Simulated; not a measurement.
Species: sum formula BN2H3F, net charge 0, doublet state. It need not be the lowest isomer of its formula. 
Geometry from a B3LYP-D3(BJ)/def2-TZVP optimisation:
```xyz
7

B      0.0380    -0.0045     0.0110
F      0.2720     1.2902    -0.2956
N      1.1354    -0.8693     0.4042
N     -1.2793    -0.4769     0.0053
H      1.9367    -0.8287    -0.2275
H     -2.0537     0.0761    -0.3202
H     -1.5135    -1.4128     0.2865
```
Charge 0, spin multiplicity 2.


Quantity: enthalpy of formation at 298 K (from the atomisation energy, B3LYP-D3(BJ)/def2-TZVP harmonic zero-point and thermal terms from the program, and the atoms' enthalpies of formation in the G2/97 table, which holds older values for B and Si; no spin-orbit terms, and no core term in the frozen-core levels), in kcal/mol. Valence correlation only, unless marked. Open shells are spin-unrestricted. Spin-orbit coupling is left out. Non-relativistic. The coupled-cluster limit lacks core correlation, which all-electron functionals hold. Basis-set limits of correlation are two-point, X^-3; Hartree-Fock from the larger set.

```
level                                program  enthalpy of formation at 298 K (kcal/mol)  minus last row
-----------------------------------  -------  -----------------------------------------  --------------
HF/6-31G*                            unnamed                                      118.6           196.9
PBE0/6-31G*                          unnamed                                      -76.5             1.8
r2SCAN0/def2-TZVPD                   unnamed                                      -68.9             9.4
RI-MP2/aug-cc-pVQZ                   unnamed                                      -87.4            -9.1
RI-MP2/CBS(aug-cc-pVTZ,aug-cc-pVQZ)  unnamed                                      -94.1           -15.8
CCSD/aug-cc-pVDZ                     unnamed                                      -17.2            61.1
CCSD(T)/CBS(cc-pVTZ,cc-pVQZ)         unnamed                                      -78.3             0.0
```
